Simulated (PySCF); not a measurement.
**ROCCSD(T)/STO-3G run of AlCl2 (SMILES [Cl][Al][Cl])**

Aim: the energy change on altering one bond length of AlCl2 at ROCCSD(T)/STO-3G, from 2 runs. Input form: a Python script.

The results are computed with PySCF 2.14.0.

7 further runs of the same task are left out: 7 set aside as unsound or not needed.

## Step 1: Starting point

AlCl2 has 3 atoms, charge 0, and is taken as a doublet. SMILES: `[Cl][Al][Cl]`. Geometry: relaxed at PBE0-D4/def2-TZVP.

Bond lengths: Cl1–Al2 2.102 Å, Al2–Cl3 2.102 Å. Angles: Cl1–Al2–Cl3 118.9°.

## Step 2: The energy at ROCCSD(T)/STO-3G

calc.py reads:

```python
from pyscf import gto, cc

molecule = gto.M(
    atom='''
Cl     2.597995     1.640849     1.584913
Al    -0.816551     0.983980    -0.334859
Cl    -1.802043    -2.747284    -1.274998
''',
    spin=1,
    max_memory=1860,
    unit='bohr',
    basis='sto-3g',
    charge=0,
    verbose=3,
)

mf = molecule.ROHF()
mf.conv_tol = 1e-10
mf.kernel()
if not mf.converged:
    mf = mf.newton().run(mf.mo_coeff, mf.mo_occ)

mycc = cc.CCSD(mf, frozen=15)
mycc.kernel()
e_t = mycc.ccsd_t()
e_tot = mycc.e_tot + e_t
print(f'total energy: {e_tot:.8f} hartree')
```

On the command line:

```sh
$ OMP_NUM_THREADS=1 python calc.py
```

What it wrote:

```text
converged SCF energy = -1148.31076184054

WARN: RCCSD method does not support ROHF method. ROHF object is converted to UHF object and UCCSD method is called.

E(UCCSD) = -1148.338359067605  E_corr = -0.02759722706596675
UCCSD(T) correction = -0.00127115336781682
total energy: -1148.33963022 hartree
```

Run time: 0.68 s. Hardware: 1 thread of Arm Neoverse V2, shared host; peak memory 0.12 GiB.

## Step 3: The distorted shape

input.py reads:

```python
from pyscf import gto, cc

mol = gto.Mole()
mol.atom = [
    ('Cl', (1.479095, 1.263183, 0.938196)),
    ('Al', (-0.327805, 0.915583, -0.077704)),
    ('Cl', (-0.953600, -1.453800, -0.674700)),
]
mol.basis = 'sto-3g'
mol.verbose = 3
mol.max_memory = 1860
mol.spin = 1
mol.build()

myscf = mol.ROHF()
myscf.conv_tol = 1e-10
myscf.kernel()
if not myscf.converged:
    myscf = myscf.newton().run(myscf.mo_coeff, myscf.mo_occ)

mycc = cc.CCSD(myscf, frozen=15)
mycc.kernel()
e_t = mycc.ccsd_t()
e_tot = mycc.e_tot + e_t
print('E(%s) = %.9f' % ('CCSD(T)', e_tot))
```

On the command line:

```sh
$ OMP_NUM_THREADS=1 python input.py
```

What it wrote:

```text
converged SCF energy = -1148.26744452565

WARN: RCCSD method does not support ROHF method. ROHF object is converted to UHF object and UCCSD method is called.

E(UCCSD) = -1148.301202597556  E_corr = -0.03375807190790339
UCCSD(T) correction = -0.00154472762989992
E(CCSD(T)) = -1148.302747325
```

Wall time 0.7 s (1 thread of Arm Neoverse V2, shared host); peak memory 0.12 GiB.

## Step 4: Results

Level: ROCCSD(T)/STO-3G, 15 core orbitals frozen.

```
                                                           quantity           value
                                          first shape: total energy  -1148.33963 Eh
                  first shape: dipole moment (Hartree–Fock density)          4.17 D
          first shape: correlation energy (15 core orbitals frozen)       -28.9 mEh
                                        first shape: (T) correction       -1.27 mEh
                     first shape: ⟨S²⟩ of the reference determinant           0.750
                                         first shape: T1 diagnostic           0.013
                                      distorted shape: total energy  -1148.30275 Eh
              distorted shape: dipole moment (Hartree–Fock density)          5.37 D
      distorted shape: correlation energy (15 core orbitals frozen)       -35.3 mEh
                                    distorted shape: (T) correction       -1.54 mEh
                 distorted shape: ⟨S²⟩ of the reference determinant           0.750
                                     distorted shape: T1 diagnostic           0.022
energy change with the Al2–Cl3 bond stretched from 2.102 to 2.522 Å        1.004 eV
```

With the Al2–Cl3 bond stretched from 2.102 to 2.522 Å the energy rises by 1.00 eV (97 kJ/mol). The first shape isn't relaxed at this level, so the change isn't measured from a minimum. The minimal basis adds a large error of its own. Mulliken charges (first shape) of the mean-field density run from -0.49 on Cl3 to +0.98 on Al2. The triples (first shape) make up 4.4 % of the correlation energy. Mulliken charges (distorted shape) of the mean-field density run from -0.54 on Cl3 to +1.00 on Al2. The triples (distorted shape) make up 4.4 % of the correlation energy.
